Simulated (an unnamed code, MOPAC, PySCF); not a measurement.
Pair of molecules: HF (SMILES F) (first 2 atoms) with CH4 (SMILES C); geometry from B3LYP-D3(BJ)/def2-TZVP, rigid monomers moved along the line of their centres of mass till H2···C3 is 3.21 Å.
(charge 0, multiplicity 1):
```xyz
7

F     -0.3093    -0.0240    -0.3173
H     -0.2490    -0.0113     0.6076
C      0.0353    -0.0347     3.8051
H     -0.1680     0.9816     3.4653
H      0.1127    -0.0281     4.8907
H     -0.7795    -0.7005     3.5182
H      0.9782    -0.3909     3.3891
```

Interaction energies are E(AB) − E(A) − E(B) at the monomers' geometry in the complex; basis-set methods are counterpoise corrected. Rows marked so take none.

Frozen-core correlation. CBS: X⁻³ extrapolation of the correlation energy, Hartree–Fock from the larger set. Rows in 3-21G, 6-31G* carry no dispersion term and start afresh at each structure (6-31G* with six Cartesian d functions). MP2/6-31G* freezes PySCF's default core. The state that AM1, PM6, PM7 reach isn't checked; PM7 holds dispersion and hydrogen-bond terms.

The values were computed with the unnamed code with Gaussian orbitals; MOPAC for AM1, PM6, PM7 (differences of heats of formation); PySCF for 3-21G rows, 6-31G* rows, the dispersion terms.

Other levels give for the interaction energy: PBE/def2-TZVPPD -29.2; B3LYP/def2-TZVPPD -16.8; B3LYP-D3(BJ)/def2-TZVPPD -31.5; wB97M-V/def2-TZVPPD -28.9; CCSD(T)/CBS(aug-cc-pVDZ, aug-cc-pVTZ) -30.4 meV.

Common cheap choices:

```json
[
 {"level": "AM1", "interaction energy (meV)": "-6.9", "less -30.4 (CCSD(T)/CBS(aug-cc-pVDZ, aug-cc-pVTZ))": "23.5"},
 {"level": "PM6", "interaction energy (meV)": "-14.5", "less -30.4 (CCSD(T)/CBS(aug-cc-pVDZ, aug-cc-pVTZ))": "15.9"},
 {"level": "PM7", "interaction energy (meV)": "-21.4", "less -30.4 (CCSD(T)/CBS(aug-cc-pVDZ, aug-cc-pVTZ))": "9.0"},
 {"level": "HF/3-21G (no counterpoise)", "interaction energy (meV)": "-23.6", "less -30.4 (CCSD(T)/CBS(aug-cc-pVDZ, aug-cc-pVTZ))": "6.8"},
 {"level": "HF/6-31G* (no counterpoise)", "interaction energy (meV)": "-18.6", "less -30.4 (CCSD(T)/CBS(aug-cc-pVDZ, aug-cc-pVTZ))": "11.8"},
 {"level": "M06-2X/6-31G* (no counterpoise)", "interaction energy (meV)": "-31.9", "less -30.4 (CCSD(T)/CBS(aug-cc-pVDZ, aug-cc-pVTZ))": "-1.5"},
 {"level": "MP2/6-31G*", "interaction energy (meV)": "-22.3", "less -30.4 (CCSD(T)/CBS(aug-cc-pVDZ, aug-cc-pVTZ))": "8.1"},
 {"level": "MP2/6-31G* (no counterpoise)", "interaction energy (meV)": "-27.2", "less -30.4 (CCSD(T)/CBS(aug-cc-pVDZ, aug-cc-pVTZ))": "3.2"}
]
```
